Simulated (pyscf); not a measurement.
Structures and frequencies: ωB97X-D3(BJ)/def2-SVP in PySCF.

### Question
Estimate by transition-state theory the rate constant of H₃C–N(CH₃)–Al(CH₃)–NH₂ + CH₄ → H₃C–N(CH₃)–Al(CH₃)–CH₃ + NH₃ (singlet surface; Al–N, C–H broken, Al–C, H–N formed) at 1200 K, with ωB97M-D3(BJ)/def2-TZVP energies (ideal gas, 1 atm, RRHO with modes under 100 cm⁻¹ raised to 100, one conformer, R ln 2 for chiral ones without a mode under 150 cm⁻¹; no tunnelling).

### Answer
The electronic barrier is 32.3 kcal/mol and the thermal terms add +36.9, so ΔG‡ = 69.2 kcal/mol. With k_BT/h = 2.50e+13 s⁻¹ and RT = 2.385 kcal/mol, and a volume of 1.64e-19 cm³ per molecule at 1 atm, k = 1.0e-18 cm³ molecule⁻¹ s⁻¹. Wigner's tunnelling factor for 1500i cm⁻¹ would be 1.13. A shift of 1 kcal/mol in the barrier changes k by a factor 1.5. On the product side the descent ends in an adduct with a Al–N contact (not fully relaxed), 23.0 kcal/mol under the separated species and 32.2 kcal/mol under the saddle at ωB97X-D3(BJ)/def2-TZVP. What is counted as broken (Al–N) persists as a longer contact in the product adduct; parting that adduct is a step of its own. At the saddle there is also a short Al–H contact that neither side keeps. H₃C–N(CH₃)–Al(CH₃)–CH₃ lies 12.1 kcal/mol over its isomer H₃C–CH₂–CH₂–Al(CH₃)–NH₂ (electronic energy, ωB97M-D3(BJ)/def2-TZVP). One saddle was located; it need not be the lowest between these sides.
